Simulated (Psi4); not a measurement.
# C2F3 (trifluorovinyl radical): UTPSSh/aug-cc-pVDZ, part 2 of 2

Psi4 1.11. The steps go on from the part before.

### Step 3. The singlet cation, same level

The input, run.py:

```python
import psi4

psi4.set_memory('2200 MB')
psi4.set_num_threads(1)
psi4.core.set_output_file('psi4.out', False)

geom = psi4.geometry("""
1 1
F      0.577720    -1.033470     1.511080
C      0.506940     0.038840     0.785720
C     -0.126500     0.247860    -0.343200
F     -0.848620    -0.650470    -0.980670
F     -0.109540     1.397240    -0.972920
symmetry c1
""")

psi4.set_options({
    'reference': 'rks',
    'puream': True,
    'e_convergence': 1e-09,
    'd_convergence': 1e-08,
    'scf_type': 'pk',
    'dft_radial_points': 99,
    'dft_spherical_points': 590,
})

e, wfn = psi4.energy('tpssh/aug-cc-pVDZ', return_wfn=True)
print(f'tpssh/aug-cc-pVDZ energy: {e:.10f} Eh')
```

Launch:

```bash
$ python run.py
```

psi4.out:

```text
=> Loading Basis Set <=

    Name: AUG-CC-PVDZ
    Role: ORBITAL
    Keyword: BASIS

         ---------------------------------------------------------
                                   SCF
                              RKS Reference
                        1 Threads,   2098 MiB Core
         ---------------------------------------------------------

  ==> Geometry <==

    Molecular point group: c1
    Full point group: C1

    Geometry (in Angstrom), charge = 1, multiplicity = 1:

       Center              X                  Y                   Z               Mass
    ------------   -----------------  -----------------  -----------------  -----------------
         F            0.610591974973    -1.008697643716     1.549313661017    18.998403162730
         C            0.539811974973     0.063612356284     0.823953661017    12.000000000000
         C           -0.093628025027     0.272632356284    -0.304966338983    12.000000000000
         F           -0.815748025027    -0.625697643716    -0.942436338983    18.998403162730
         F           -0.076668025027     1.422012356284    -0.934686338983    18.998403162730

  Running in c1 symmetry.

  Rotational constants: A =      0.37935  B =      0.12631  C =      0.09476 [cm^-1]
  Rotational constants: A =  11372.63221  B =   3786.61686  C =   2840.76082 [MHz]
  Nuclear repulsion =  163.403943792540275

  Charge       = 1
  Multiplicity = 1
  Electrons    = 38
  Nalpha       = 19
  Nbeta        = 19

  ==> Algorithm <==

  SCF Algorithm Type is PK.
  DIIS enabled.
  MOM disabled.
  Fractional occupation disabled.
  Guess Type is SAD.
  Energy threshold   = 1.00e-09
  Density threshold  = 1.00e-08
  Integral threshold = 1.00e-12

  ==> Primary Basis <==

  Basis Set: AUG-CC-PVDZ
    Blend: AUG-CC-PVDZ
    Number of shells: 45
    Number of basis functions: 115
    Number of Cartesian functions: 125
    Spherical Harmonics?: true
    Max angular momentum: 2

  ==> DFT Potential <==

   => LibXC <=

    Version 7.1.2

   => Composite Functional: TPSSH <=

    TPSSh Hyb-GGA Exchange-Correlation Functional

    Deriv               =              1
    GGA                 =           TRUE
    Meta                =           TRUE

    Exchange Hybrid     =           TRUE
    MP2 Hybrid          =          FALSE

   => Exchange Functionals <=

    0.9000   Tao, Perdew, Staroverov & Scuseria

   => Exact (HF) Exchange <=

    0.1000               HF

   => Correlation Functionals <=

    1.0000   Tao, Perdew, Staroverov & Scuseria

   => LibXC Density Thresholds  <==

    XC_HYB_MGGA_XC_TPSSH:  1.00E-15

   => Molecular Quadrature <=

    Radial Scheme          =       TREUTLER
    Pruning Scheme         =           NONE
    Nuclear Scheme         =       TREUTLER

    Blocking Scheme        =         OCTREE
    BS radius alpha        =              1
    Pruning alpha          =              1
    Radial Points          =             99
    Spherical Points       =            590
    Total Points           =         284362
    Total Blocks           =           2124
    Max Points             =            256
    Max Functions          =            115
    Weights Tolerance      =       1.00E-15

  ==> Integral Setup <==

  Using in-core PK algorithm.
   Calculation information:
      Number of atoms:                   5
      Number of AO shells:              45
      Number of primitives:            125
      Number of atomic orbitals:       125
      Number of basis functions:       115

      Integral cutoff                 1.00e-12
      Number of threads:                 1

  Performing in-core PK
  Using 44495570 doubles for integral storage.
  We computed 515743 shell quartets total.
  Whereas there are 536130 unique shell quartets.

  ==> DiskJK: Disk-Based J/K Matrices <==

    J tasked:                  Yes
    K tasked:                  Yes
    wK tasked:                  No
    Memory [MiB]:             1334
    Schwarz Cutoff:          1E-12

  Cached 11.1% of DFT collocation blocks in 0.230 [GiB].

  Minimum eigenvalue in the overlap matrix is 1.1975616179E-04.
  Reciprocal condition number of the overlap matrix is 1.6802710943E-05.
    Using symmetric orthogonalization.

  ==> Pre-Iterations <==

  SCF Guess: Superposition of Atomic Densities via on-the-fly atomic UHF (no occupation information).

   -------------------------
    Irrep   Nso     Nmo
   -------------------------
     A        115     115
   -------------------------
    Total     115     115
   -------------------------

  ==> Iterations <==

                        Total Energy        Delta E     RMS |[F,P]|

   @RKS iter SAD:  -375.41283149993257   -3.75413e+02   0.00000e+00
   @RKS iter   1:  -375.16585897807585    2.46973e-01   2.81637e-03 ADIIS/DIIS
   @RKS iter   2:  -374.80085541629586    3.65004e-01   7.77054e-03 ADIIS/DIIS
   @RKS iter   3:  -375.20131232331704   -4.00457e-01   1.51054e-03 ADIIS/DIIS
   @RKS iter   4:  -375.20681479152643   -5.50247e-03   1.27578e-03 ADIIS/DIIS
   @RKS iter   5:  -375.21346638790214   -6.65160e-03   4.14205e-04 ADIIS/DIIS
   @RKS iter   6:  -375.21406131523912   -5.94927e-04   1.85436e-04 ADIIS/DIIS
   @RKS iter   7:  -375.21424972027097   -1.88405e-04   5.95552e-05 DIIS
   @RKS iter   8:  -375.21426838811328   -1.86678e-05   1.15851e-05 DIIS
   @RKS iter   9:  -375.21426887223043   -4.84117e-07   5.95326e-06 DIIS
   @RKS iter  10:  -375.21426907835644   -2.06126e-07   7.47402e-07 DIIS
   @RKS iter  11:  -375.21426908980180   -1.14454e-08   3.49754e-07 DIIS
   @RKS iter  12:  -375.21426909713580   -7.33399e-09   3.65401e-07 DIIS
   @RKS iter  13:  -375.21426906135576    3.57800e-08   2.35787e-07 DIIS
   @RKS iter  14:  -375.21426904816394    1.31918e-08   6.62324e-08 DIIS
   @RKS iter  15:  -375.21426904799478    1.69166e-10   9.03221e-09 DIIS
  Energy and wave function converged.

  ==> Post-Iterations <==

   Electrons on quadrature grid:
      Ntotal   =   38.0000000521 ; deviation = 5.214e-08

    Orbital Energies [Eh]
    ---------------------

    Doubly Occupied:

       1A    -25.052903     2A    -24.969354     3A    -24.940639
       4A    -10.636921     5A    -10.635252     6A     -1.604530
       7A     -1.556721     8A     -1.495593     9A     -1.105945
      10A     -0.936379    11A     -0.883471    12A     -0.849498
      13A     -0.820205    14A     -0.801006    15A     -0.774770
      16A     -0.716005    17A     -0.695856    18A     -0.677457
      19A     -0.563928

    Virtual:

      20A     -0.547004    21A     -0.294301    22A     -0.254052
      23A     -0.187798    24A     -0.122648    25A     -0.114543
      26A     -0.104015    27A     -0.082144    28A     -0.071352
      29A     -0.065281    30A     -0.058448    31A     -0.018240
      32A     -0.008468    33A      0.018583    34A      0.031474
      35A      0.042128    36A      0.051158    37A      0.067467
      38A      0.081170    39A      0.096893    40A      0.101621
      41A      0.116169    42A      0.123345    43A      0.135109
      44A      0.139339    45A      0.161022    46A      0.194333
      47A      0.212693    48A      0.215414    49A      0.270584
      50A      0.273435    51A      0.315539    52A      0.327858
      53A      0.334223    54A      0.418710    55A      0.437465
      56A      0.487699    57A      0.524410    58A      0.567044
      59A      0.618816    60A      0.645905    61A      0.669361
      62A      0.771800    63A      0.852033    64A      0.884598
      65A      0.914353    66A      0.941294    67A      0.948656
      68A      0.974992    69A      0.991007    70A      1.006564
      71A      1.013305    72A      1.062684    73A      1.069898
      74A      1.120531    75A      1.152162    76A      1.172174
      77A      1.187674    78A      1.228633    79A      1.240517
      80A      1.256251    81A      1.307710    82A      1.326752
      83A      1.347179    84A      1.418893    85A      1.453029
      86A      1.473965    87A      1.503802    88A      1.589087
      89A      1.720928    90A      1.741050    91A      1.824590
      92A      1.886521    93A      1.908323    94A      1.981363
      95A      2.136782    96A      2.305684    97A      2.326035
      98A      2.800083    99A      2.837582   100A      3.221903
     101A      4.114939   102A      4.120682   103A      4.186314
     104A      4.189854   105A      4.207227   106A      4.208713
     107A      4.229038   108A      4.255583   109A      4.261602
     110A      4.276866   111A      4.284496   112A      4.294816
     113A      4.371657   114A      4.410162   115A      4.514061

    Final Occupation by Irrep:
              A
    DOCC [    19 ]
    NA   [    19 ]
    NB   [    19 ]

  @RKS Final Energy:  -375.21426904799478

   => Energetics <=

    Nuclear Repulsion Energy =            163.4039437925402751
    One-Electron Energy =                -832.0024450551103428
    Two-Electron Energy =                 331.0968009546929807
    DFT Exchange-Correlation Energy =     -37.7125687401177387
    Empirical Dispersion Energy =           0.0000000000000000
    VV10 Nonlocal Energy =                  0.0000000000000000
    Total Energy =                       -375.2142690479947760

Computation Completed

Properties will be evaluated at   0.000000,   0.000000,   0.000000 [a0]

Properties computed using the SCF density matrix

 Multipole Moments:

 ------------------------------------------------------------------------------------
     Multipole            Electronic (a.u.)      Nuclear  (a.u.)        Total (a.u.)
 ------------------------------------------------------------------------------------

 L = 1.  Multiply by 2.5417464519 to convert [e a0] to [Debye]
 Dipole X            :          0.3731538            0.2658599            0.6390137
 Dipole Y            :         -0.1627183            0.2003523            0.0376341
 Dipole Z            :          0.6885619            0.3092400            0.9978020
 Magnitude           :                                                    1.1854803

 ------------------------------------------------------------------------------------

	total time  =         35 seconds =       0.58 minutes
```

On the terminal:

```text
tpssh/aug-cc-pVDZ energy: -375.2142690480 Eh
```

Run time: 36 s. Hardware: 1 thread of Intel Xeon 6975P-C (Granite Rapids), shared host; peak memory 0.8 GiB.

### Step 4. Summary of results

This closing draws on all 2 parts.

At UTPSSh/aug-cc-pVDZ:

```
                                          quantity          value
                        doublet C2F3: total energy  -375.64212 Eh
                       doublet C2F3: dipole moment         0.36 D
  doublet C2F3: HOMO energy (highest over α and β)       -6.85 eV
   doublet C2F3: LUMO energy (lowest over α and β)       -4.05 eV
                                doublet C2F3: ⟨S²⟩          0.763
                      singlet cation: total energy  -375.21427 Eh
                       singlet cation: HOMO energy      -15.35 eV
                       singlet cation: LUMO energy      -14.88 eV
                     singlet cation: HOMO–LUMO gap        0.46 eV
vertical ionisation energy (to the singlet cation)      11.642 eV
```

What this shows: The vertical ionisation energy comes to 11.64 eV (1123 kJ/mol). Only the singlet of the ionised species was computed; a triplet could lie lower.
